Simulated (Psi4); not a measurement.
C$_{2}$H$_{6}$O, triplet, at the geometry of the source list (a higher spin typed on purpose: for a closed-shell molecule this is an excited state); CCSD(T)/STO-3G (Psi4).

Input for Psi4:
```
memory 2 GB

molecule mol {
0 3
C    -0.869300    0.226800    0.204600
C     0.390900   -0.354800   -0.427200
O     1.555500    0.358500   -0.078500
H    -1.741900   -0.324600   -0.133500
H    -0.980100    1.270700   -0.076700
H    -0.816500    0.162100    1.290600
H     0.493600   -1.413800   -0.145600
H     0.333900   -0.291700   -1.516100
H     1.633800    0.366700    0.882300
}

set {
  basis sto-3g
  reference uhf
}

energy('ccsd(t)')
print_variables()
```

### Question
Write the output that Psi4 gives for this input, abridged.

### Answer

```
   => Loading Basis Set <=

    Name: STO-3G
    Role: ORBITAL
    Keyword: BASIS

         ---------------------------------------------------------
                                   SCF
               by Justin Turney, Rob Parrish, Andy Simmonett
                          and Daniel G. A. Smith
                              UHF Reference
         ---------------------------------------------------------

  ==> Geometry <==

    Molecular point group: c1
    Full point group: C1

    Geometry (in Angstrom), charge = 0, multiplicity = 3:

       Center              X                  Y                   Z               Mass
    ------------   -----------------  -----------------  -----------------  -----------------
         C           -1.261414017088     0.140665946681     0.283298929282    12.000000000000
         C           -0.001214017088    -0.440934053319    -0.348501070718    12.000000000000
         O            1.163385982912     0.272365946681     0.000198929282    15.994914619570
         H           -2.134014017088    -0.410734053319    -0.054801070718     1.007825032230
         H           -1.372214017088     1.184565946681     0.001998929282     1.007825032230
         H           -1.208614017088     0.075965946681     1.369298929282     1.007825032230
         H            0.101485982912    -1.499934053319    -0.066901070718     1.007825032230
         H           -0.058214017088    -0.377834053319    -1.437401070718     1.007825032230
         H            1.241685982912     0.280565946681     0.960998929282     1.007825032230

  Running in c1 symmetry.

  Rotational constants: A =      1.15449  B =      0.30922  C =      0.27296 [cm^-1]
  Rotational constants: A =  34610.74165  B =   9270.16315  C =   8183.22333 [MHz]
  Nuclear repulsion =   81.937050178114106

  Charge       = 0
  Multiplicity = 3
  Electrons    = 26
  Nalpha       = 14
  Nbeta        = 12

  ==> Algorithm <==

  SCF Algorithm Type is PK.
  DIIS enabled.
  MOM disabled.
  Fractional occupation disabled.
  Guess Type is SAD.
  Energy threshold   = 1.00e-08
  Density threshold  = 1.00e-08
  Integral threshold = 1.00e-12

  ==> Primary Basis <==

  Basis Set: STO-3G
    Blend: STO-3G
    Number of shells: 15
    Number of basis functions: 21
    Number of Cartesian functions: 21
    Spherical Harmonics?: true
    Max angular momentum: 1

  ==> Integral Setup <==

  Using in-core PK algorithm.
   Calculation information:
      Number of atoms:                   9
      Number of AO shells:              15
      Number of primitives:             45
      Number of atomic orbitals:        21
      Number of basis functions:        21

      Integral cutoff                 1.00e-12
      Number of threads:                 1

  Performing in-core PK
  Using 53592 doubles for integral storage.
  We computed 7137 shell quartets total.
  Whereas there are 7260 unique shell quartets.

  ==> DiskJK: Disk-Based J/K Matrices <==

    J tasked:                  Yes
    K tasked:                  Yes
    wK tasked:                  No
    Schwarz Cutoff:          1E-12

  Minimum eigenvalue in the overlap matrix is 2.0969727229E-01.
  Reciprocal condition number of the overlap matrix is 8.5839035262E-02.
    Using symmetric orthogonalization.

  ==> Pre-Iterations <==

  SCF Guess: Superposition of Atomic Densities via on-the-fly atomic UHF (no occupation information).

   -------------------------
    Irrep   Nso     Nmo
   -------------------------
     A         21      21
   -------------------------
    Total      21      21
   -------------------------

  ==> Iterations <==

                        Total Energy        Delta E     RMS |[F,P]|

   @UHF iter SAD:  -149.55678521081973   -1.49557e+02   0.00000e+00
   @UHF iter   1:  -151.64001634835009   -2.08323e+00   1.11856e-02 DIIS/ADIIS
   @UHF iter   2:  -151.72335182127159   -8.33355e-02   5.77226e-03 DIIS/ADIIS
   @UHF iter   3:  -151.74575598135556   -2.24042e-02   2.98640e-03 DIIS/ADIIS
[...]
  @UHF Final Energy:  -151.75822511336975
    Total Energy =                       -151.7582251133697469
[...]
              7   1         0.0111663533
              9   1        -0.0094116558
             11   1         0.0091334405
              6   3         0.0071890116
              7   6         0.0068412128
              6   0        -0.0062257067
              7   2        -0.0062148310
              6   4        -0.0059431848

    Largest TIJAB Amplitudes:
     13  11   3   2        -0.0120947436
     13   7   3   0         0.0099498224
     13   9   1   0        -0.0084982876
     13  11   4   3         0.0083734849
     13  12   6   0        -0.0081251653
     13   6   1   0        -0.0079977655
     13   6   6   0        -0.0076524617
     13   5   3   0        -0.0071524424
     11   9   6   2         0.0070603178
     13  11   5   2        -0.0065638167

    Largest Tijab Amplitudes:
     10   9   1   0        -0.0141872500
     10   7   1   0         0.0127427148
     10   9   6   0        -0.0101134523
     10   3   1   0        -0.0080242852
     10   6   3   0         0.0078760200
     11  10   1   0        -0.0077866771
      9   8   1   0        -0.0073182017
     10   7   6   0         0.0071505381
      9   6   3   1        -0.0062305395
      7   6   3   1         0.0062295303

    Largest TIjAb Amplitudes:
     13   6   0   2         0.0386166777
     13   7   0   1        -0.0328840326
     13   9   0   1         0.0293541342
     13   8   0   3         0.0276979137
     12  11   6   8         0.0262238901
     13   6   0   1         0.0251531897
     11  10   2   4         0.0250603130
     11  10   3   5        -0.0249250988
     13   6   0   3         0.0246380866
     10   9   5   7        -0.0237812393

    SCF energy       (wfn)                    = -151.758225113369747
    Reference energy (file100)                = -151.758225113369775

    Opposite-spin MP2 correlation energy      =   -0.111500193223057
    Same-spin MP2 correlation energy          =   -0.013390917032292
    Singles MP2 correlation energy            =   -0.000000000000000
    MP2 correlation energy                    =   -0.124891110255349
      * MP2 total energy                      = -151.883116223625137

    Opposite-spin CCSD correlation energy     =   -0.160003520963926
    Same-spin CCSD correlation energy         =   -0.012766890206397
    Singles CCSD correlation energy           =    0.000000000000000
    CCSD correlation energy                   =   -0.172770411170323
      * CCSD total energy                     = -151.930995524540094

            **************************
            *                        *
            *        CCTRIPLES       *
            *                        *
            **************************

    Wave function   =    CCSD_T
    Reference wfn   =      UHF

    Nuclear Rep. energy (wfn)                =   81.937050178114106
    SCF energy          (wfn)                = -151.758225113369747
    Reference energy    (file100)            = -151.758225113369775
    CCSD energy         (file100)            =   -0.172770411170323
    Total CCSD energy   (file100)            = -151.930995524540094

    Number of ijk index combinations:
    Spin Case AAA:                                 364
    Spin Case BBB:                                 220
    Spin Case AAB:                                1092
    Spin Case ABB:                                 924
    AAA (T) energy                             =   -0.000014999566649
    BBB (T) energy                             =   -0.000029657092198
    AAB (T) energy                             =   -0.000543461046775
    ABB (T) energy                             =   -0.000774701564560
    (T) energy                                   =   -0.001362819270181
      * CCSD(T) total energy                     = -151.932358343810279

  Variable Map:
  ----------------------------------------------------------------------------
[...]
  Array Variable Map:
  ----------------------------------------------------------------------------
[...]
[...]
```
